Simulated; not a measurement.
Job for the program: R-CCSD(T)/aug-cc-pVDZ on CH3F (SMILES CF) with ghost functions, monomers drawn apart or pushed together.

Input:
```yaml
crystal:
  periodic: [false, false, false]
  atoms:
    - {symbol: C, position_ang: [-0.08324116, 0.48591725, -0.50535480]}
    - {symbol: F, position_ang: [-0.15483518, -0.67060525, 0.28178622]}
    - {symbol: H, position_ang: [0.83967750, 0.44876088, -1.08227253]}
    - {symbol: H, position_ang: [-0.94935309, 0.50293220, -1.16531418]}
    - {symbol: H, position_ang: [-0.08756066, 1.35383493, 0.15366398]}
basis:
  gaussian:
    orbitals: aug-cc-pVDZ
    ghost_atoms:
      - {symbol: C, position_ang: [-0.33166410, -0.13782476, 4.95593534]}
      - {symbol: N, position_ang: [-0.36346712, 0.25651330, 6.03216841]}
      - {symbol: H, position_ang: [-0.30124016, -0.49230446, 3.94475821]}
magnetization: {spin_polarized: false}
correlation: {method: ccsd_t, electrons: outside_noble_gas}
scf: {lower_state_search: off}
```

The head of its log:

```
WARN dft: RAYON_NUM_THREADS=1 ignored (pool sized by the plan → 1); use --threads N
Functional definition: HF
these checks for a lower state are left out or cut short: stability, starts, cluster_reference, orbital_swaps, neighbouring_geometries, increment
integrals: 0.21 GiB planned
1035 factors; integrals over basis functions are off by at most 9.6e-4 eV
mean field: 0.23 GiB planned
mean field evaluation 1: about -3782.9994 eV, gradient 2.1e1 eV
mean field evaluation 2: about -3782.9998 eV, gradient 2.1e1 eV
mean field evaluation 4: about -3783.9259 eV, gradient 2.4e0 eV
mean field evaluation 8: about -3783.9400 eV, gradient 3.3e-5 eV
mean field -3783.93997396 eV, -139.0572291964 hartree, gradient 1.2e-6 eV, S^2 0.000000; 0 other end points of the search recorded, 0 dependent functions left out
2 core orbitals not correlated
reference -3783.93997396 eV, -139.0572291964 hartree; 7, 7 occupied and 119, 119 virtual orbitals, 1035 factors
```

Q: Predict the final total energy.

A: -139.4469 hartree (reference determinant -139.0572, T1 diagnostic 0.012).
